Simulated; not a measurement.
## How the work function of the (100) face of grey tin (α-Sn) moves with the method

No measured value is used here.

```tsv
level (code)	value (eV)
LDA	4.84
PBE	4.52
PBEsol	4.63
r²SCAN	4.77
```

Computed faces are unreconstructed. Each level is taken at its own relaxed cell. The program's density-functional and Hartree–Fock values are scalar-relativistic unless marked +SOC, with PAW data made under PBE.

The program is a code for electronic structure.
